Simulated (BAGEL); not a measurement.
# CASPT2(13,9)/6-31G(d) (density fitting with qzvpp-jkfit, spherical functions) run of HO2 (hydroperoxy)

What is the vertical electron affinity of HO2 (hydroperoxy) at CASPT2(13,9)/6-31G* (density fitting with qzvpp-jkfit, spherical functions)? 

The results are computed with BAGEL 1.2.2.

2 further runs of the same task are left out: 2 set aside as unsound or not needed.

## Step 1: The molecule

HO2 has 3 atoms, charge 0, and is taken as a doublet. SMILES: `[O]O`. The coordinates come from a GFN2-xTB relaxation.

Bond lengths: O1–O2 1.302 Å, O2–H3 0.983 Å. Angles: O1–O2–H3 108.4°.

## Step 2: A single-point energy at CASPT2(13,9)/6-31G(d) (density fitting with qzvpp-jkfit, spherical functions)

caspt2.json

```json
{ "bagel" : [

{
  "title" : "molecule",
  "basis" : "6-31gs.json",
  "df_basis" : "qzvpp-jkfit",
  "angstrom" : true,
  "geometry" : [
    { "atom" : "O", "xyz" : [      -0.366460,       0.947510,      -0.094170 ] },
    { "atom" : "O", "xyz" : [      -0.239810,      -0.346560,      -0.168450 ] },
    { "atom" : "H", "xyz" : [       0.606270,      -0.600950,       0.262620 ] }
  ]
},

{ "title" : "hf", "charge" : 1 },

{ "title" : "casscf", "nstate" : 1, "nact" : 9, "nclosed" : 2, "charge" : 0, "nspin" : 1, "maxiter" : 200, "natocc" : true },

{ "title" : "print", "file" : "orbitals.molden", "orbitals" : true },

{ "title" : "smith", "method" : "caspt2", "ms" : true, "xms" : true, "sssr" : true, "shift" : 0.0, "ncore" : 2 }

]}
```

The basis set 6-31G* is read from a file made from the Basis Set Exchange's data (not shown).

The run is started by

```bash
$ BAGEL_NUM_THREADS=1 BAGEL caspt2.json > caspt2.out
```

Output:

```text
* using 1 threads per process

  ===============================================================
  ===============================================================

  *** Geometry ***

  { "atom" : "O", "xyz" : [     -0.692509,      1.790534,     -0.177956 ] },
  { "atom" : "O", "xyz" : [     -0.453175,     -0.654903,     -0.318324 ] },
  { "atom" : "H", "xyz" : [      1.145684,     -1.135631,      0.496280 ] },

  Number of auxiliary basis functions:      172

  Since a DF basis is specified, we compute 2- and 3-index integrals:
    o Being stored without compression. Storage requirement is 0.001 GB

  Number of basis functions:       30
  Number of electrons      :       17

    * METHOD: MOLECULE                             0.02

  *** RHF ***

  === Nuclear Repulsion ===
    32.5829639678

      * DIIS with orbital gradients will be used.

  === RHF iteration (6-31gs.json) ===
      0       -149.65817331          0.02582017           0.00
      1       -149.69232253          0.01201575           0.00
      2       -149.69778246          0.00697029           0.00
      3       -149.70098459          0.00205820           0.00
      4       -149.70159065          0.00108043           0.00
      5       -149.70195994          0.00056215           0.00
      6       -149.70207718          0.00009334           0.00
      7       -149.70207991          0.00003039           0.00
      8       -149.70208017          0.00001069           0.00
      9       -149.70208020          0.00000748           0.00
     10       -149.70208021          0.00000320           0.00
     11       -149.70208021          0.00000053           0.00
     12       -149.70208021          0.00000019           0.00
     13       -149.70208021          0.00000006           0.00
     14       -149.70208021          0.00000002           0.00
     15       -149.70208021          0.00000001           0.00
     16       -149.70208021          0.00000001           0.00
    * SCF iteration converged.

    * Permanent dipole moment:
           (   -0.761932,     0.343211,    -0.375585) a.u.

    * METHOD: HF                                   0.05

  ---------------------------
      CASSCF calculation
  ---------------------------

    * nstate   :      1
    * nclosed  :      2
    * nact     :      9
    * nvirt    :     19
  === CASSCF iteration (6-31gs.json) ===

    * Using the second-order algorithm

      0  0      -150.18273506     4.81e-02      0.03

      1  0      -150.24242702     4.74e-03      0.05

      2  0      -150.25041558     1.72e-03      0.05

      3  0      -150.25059225     5.61e-04      0.05

      4  0      -150.25060960     2.00e-04      0.05

      5  0      -150.25061245     7.95e-05      0.05

      6  0      -150.25061300     3.35e-05      0.05

      7  0      -150.25061311     1.45e-05      0.05

      8  0      -150.25061313     6.40e-06      0.05

      9  0      -150.25061314     2.85e-06      0.05

     10  0      -150.25061314     1.27e-06      0.05

     11  0      -150.25061314     5.72e-07      0.05

     12  0      -150.25061314     2.57e-07      0.05

     13  0      -150.25061314     1.16e-07      0.05

     14  0      -150.25061314     5.24e-08      0.05

     15  0      -150.25061314     2.37e-08      0.05

     16  0      -150.25061314     1.07e-08      0.04

     17  0      -150.25061314     4.85e-09      0.04

    * Second-order optimization converged. *

     guess   0:   closed 111111...            open ......1..

  === FCI iteration ===

      0  0      -150.15418514     8.22e-03      0.00
      1  0      -150.23907372     2.91e-03      0.00
      2  0      -150.24902754     1.08e-03      0.00
      3  0      -150.25037590     3.60e-04      0.00
      4  0      -150.25057276     1.50e-04      0.00
      5  0      -150.25060635     6.37e-05      0.00
      6  0      -150.25061223     2.39e-05      0.00
      7  0      -150.25061302     9.03e-06      0.00
      8  0      -150.25061312     3.37e-06      0.00
      9  0      -150.25061314     1.21e-06      0.00
     10  0      -150.25061314     4.83e-07      0.00
     11  0      -150.25061314     1.87e-07      0.00
     12  0      -150.25061314     7.61e-08      0.00
     13  0      -150.25061314     3.02e-08      0.00
     14  0      -150.25061314     1.24e-08      0.00
     15  0      -150.25061314     5.32e-09      0.00
     16  0      -150.25061314     2.13e-09      0.00
     17  0      -150.25061314     8.34e-10      0.00
     18  0      -150.25061314     3.45e-10      0.00
     19  0      -150.25061314     1.37e-10      0.00
    ** throwing out 1 trial vectors **
     20  0 *    -150.25061314     5.79e-11      0.00

     * ci vector, state   0, <S^2> = 0.7500
       222222a..     0.9750659387
       22222.a2.     0.1112492154
       222a2b2a.    -0.0999143866
       2222.2a.2     0.0991898847
       222a2a2b.    -0.0827904248

    * METHOD: CASSCF                               0.87

    * METHOD: PRINT                                0.00

  === SMITH program ===

    * freezing 2 orbitals

    * Approximate memory requirement for SMITH calulation per MPI process:
      o Storage requirement for T-amplitude, lambda, and residual is 0.00 GB
      o Storage requirement for MO integrals is 0.00 GB
    * Calculating and saving rdm4f

    * Zeroth order energy : state  0      -10.6344291244

    * CASPT2 iteration is performed using redundant basis

      ---- iteration ----

        0    -0.25295021     0.01168741      0.21
        1    -0.25393428     0.00091553      0.22
        2    -0.25394628     0.00011008      0.22
        3    -0.25394641     0.00001238      0.22
        4    -0.25394641     0.00000191      0.22
        5    -0.25394641     0.00000035      0.23

      -------------------

    * CASPT2 energy : state  0     -150.5045595543
        reference weight              0.9373416731

    * METHOD: SMITH                                3.60

  ===============================================================
```

It took 4.8 s on 1 thread of Arm Neoverse V2, shared host; peak memory 0.29 GiB.

## Step 3: The singlet anion, same level

calc.json

```json
{ "bagel": [

{
  "title": "molecule",
  "basis": "6-31gs.json",
  "df_basis": "qzvpp-jkfit",
  "angstrom": true,
  "geometry": [
    { "atom": "O", "xyz": [      -0.366460,       0.947510,      -0.094170 ] },
    { "atom": "O", "xyz": [      -0.239810,      -0.346560,      -0.168450 ] },
    { "atom": "H", "xyz": [       0.606270,      -0.600950,       0.262620 ] }
  ]
},

{
  "title": "hf",
  "charge": -1
},

{
  "title": "casscf",
  "nstate": 1,
  "nact": 9,
  "nclosed": 2,
  "charge": -1,
  "maxiter": 200,
  "natocc": true
},

{
  "title": "print",
  "file": "orbitals.molden",
  "orbitals": true
},

{
  "title": "smith",
  "method": "caspt2",
  "ms": true,
  "xms": true,
  "sssr": true,
  "shift": 0.0,
  "ncore": 2
}

]}
```

The basis set 6-31G* is read from a file made from the Basis Set Exchange's data (not shown).

The run is started by

```bash
$ BAGEL_NUM_THREADS=1 BAGEL calc.json > calc.out
```

Output:

```text
* using 1 threads per process

  ===============================================================
  ===============================================================

  *** Geometry ***

  { "atom" : "O", "xyz" : [     -0.692509,      1.790534,     -0.177956 ] },
  { "atom" : "O", "xyz" : [     -0.453175,     -0.654903,     -0.318324 ] },
  { "atom" : "H", "xyz" : [      1.145684,     -1.135631,      0.496280 ] },

  Number of auxiliary basis functions:      172

  Since a DF basis is specified, we compute 2- and 3-index integrals:
    o Being stored without compression. Storage requirement is 0.001 GB

  Number of basis functions:       30
  Number of electrons      :       17

    * METHOD: MOLECULE                             0.02

  *** RHF ***

  === Nuclear Repulsion ===
    32.5829639678

      * DIIS with orbital gradients will be used.

  === RHF iteration (6-31gs.json) ===
      0       -149.92517809          0.04306681           0.00
      1       -150.06037375          0.02181395           0.00
      2       -150.10140069          0.00260513           0.00
      3       -150.10214784          0.00072310           0.00
      4       -150.10222888          0.00021358           0.00
      5       -150.10223555          0.00009704           0.00
      6       -150.10223646          0.00002722           0.00
      7       -150.10223655          0.00000519           0.00
      8       -150.10223656          0.00000212           0.00
      9       -150.10223656          0.00000080           0.00
     10       -150.10223656          0.00000021           0.00
     11       -150.10223656          0.00000008           0.00
     12       -150.10223656          0.00000003           0.00
     13       -150.10223656          0.00000001           0.00
     14       -150.10223656          0.00000000           0.00
    * SCF iteration converged.

    * Permanent dipole moment:
           (   -0.624526,     0.824343,    -0.247840) a.u.

    * METHOD: HF                                   0.04

  ---------------------------
      CASSCF calculation
  ---------------------------

    * nstate   :      1
    * nclosed  :      2
    * nact     :      9
    * nvirt    :     19
  === CASSCF iteration (6-31gs.json) ===

    * Using the second-order algorithm

      0  0      -150.12825024     5.89e-03      0.01

      1  0      -150.16804322     2.89e-03      0.03

      2  0      -150.16881298     5.78e-04      0.03

      3  0      -150.16885349     2.47e-04      0.03

      4  0      -150.16885964     1.20e-04      0.03

      5  0      -150.16886081     5.96e-05      0.03

      6  0      -150.16886106     2.98e-05      0.03

      7  0      -150.16886112     1.49e-05      0.03

      8  0      -150.16886113     7.47e-06      0.03

      9  0      -150.16886114     3.73e-06      0.03

     10  0      -150.16886114     1.86e-06      0.03

     11  0      -150.16886114     9.31e-07      0.03

     12  0      -150.16886114     4.65e-07      0.03

     13  0      -150.16886114     2.32e-07      0.03

     14  0      -150.16886114     1.16e-07      0.03

     15  0      -150.16886114     5.77e-08      0.03

     16  0      -150.16886114     2.87e-08      0.03

     17  0      -150.16886114     1.43e-08      0.03

     18  0      -150.16886114     7.14e-09      0.03

    * Second-order optimization converged. *

     guess   0:   closed 1111111..            open .........

  === FCI iteration ===

      0  0      -150.10098743     1.06e-02      0.00
      1  0      -150.16368562     2.99e-03      0.00
      2  0      -150.16850037     8.05e-04      0.00
      3  0      -150.16883306     2.27e-04      0.00
      4  0      -150.16885847     6.78e-05      0.00
      5  0      -150.16886079     2.40e-05      0.00
      6  0      -150.16886108     9.50e-06      0.00
      7  0      -150.16886113     3.46e-06      0.00
      8  0      -150.16886114     1.11e-06      0.00
      9  0      -150.16886114     2.88e-07      0.00
     10  0      -150.16886114     8.26e-08      0.00
     11  0      -150.16886114     2.93e-08      0.00
     12  0      -150.16886114     1.07e-08      0.00
     13  0      -150.16886114     3.46e-09      0.00
     14  0      -150.16886114     1.12e-09      0.00
     15  0      -150.16886114     3.30e-10      0.00
     16  0 *    -150.16886114     9.22e-11      0.00

     * ci vector, state   0, <S^2> = 0.0000
       2222222..     0.9832023694
       222222.2.    -0.0978585771
       22222.2.2    -0.0860770833

    * METHOD: CASSCF                               0.55

    * METHOD: PRINT                                0.00

  === SMITH program ===

    * freezing 2 orbitals

    * Approximate memory requirement for SMITH calulation per MPI process:
      o Storage requirement for T-amplitude, lambda, and residual is 0.00 GB
      o Storage requirement for MO integrals is 0.00 GB
    * Calculating and saving rdm4f

    * Zeroth order energy : state  0       -5.7613488756

    * CASPT2 iteration is performed using redundant basis

      ---- iteration ----

        0    -0.28512806     0.01392409      0.21
        1    -0.28651660     0.00123693      0.22
        2    -0.28653895     0.00015450      0.23
        3    -0.28653931     0.00002547      0.23
        4    -0.28653932     0.00000468      0.23
        5    -0.28653933     0.00000087      0.22

      -------------------

    * CASPT2 energy : state  0     -150.4554004638
        reference weight              0.9325708844

    * METHOD: SMITH                                3.29

  ===============================================================
```

Wall time 4.2 s (1 thread of Arm Neoverse V2, shared host); peak memory 0.16 GiB.

## Step 4: Results

At CASPT2(13,9)/6-31G* (density fitting with qzvpp-jkfit, spherical functions), 2 core orbitals frozen:

| quantity | value |
| --- | --- |
| doublet HO2: total energy | -150.50456 Eh |
| singlet anion: total energy | -150.45540 Eh |
| vertical electron affinity (to the singlet anion) | -1.338 eV |

In words: The anion lies 1.34 eV (31 kcal/mol) above the neutral: the electron isn't bound at this level, and such a value depends on the basis. Without diffuse functions anions come out too high.
